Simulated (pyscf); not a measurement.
Elementary routes open to HO–SiH(Cl)–Cl in the gas phase (singlet surface):
A. O=Si(Cl)–Cl + hydrogen (H₂) (H–O, H–Si broken; H–H formed)
B. dichlorosilylene (Cl–Si:–Cl) [singlet] + water (H₂O) (O–Si, H–Si broken; H–O formed)

PySCF, gas phase, ωB97X-D3(BJ)/def2-SVP geometries.

Task: Rank the routes by free-energy barrier at 298 K, lowest first, for ωB97M-D3(BJ)/def2-TZVP energies (ideal gas, 1 atm, RRHO with modes under 100 cm⁻¹ raised to 100, one conformer, R ln 2 for chiral ones without a mode under 150 cm⁻¹).

Result: A (65.0 kcal/mol), B (76.7 kcal/mol)

Route A is the fastest of these, ahead of the next by 11.7 kcal/mol. The most stable products are those of A (ΔG = +40.7 kcal/mol), so kinetics and thermodynamics agree. At 1200 K A is still the fastest. B: On the product side the descent ends in an adduct with a O–Si contact, 15.0 kcal/mol under the separated species and 33.2 kcal/mol under the saddle at ωB97X-D3(BJ)/def2-TZVP. Only these routes are compared; each barrier is that of the saddle found, and lower ones may exist.
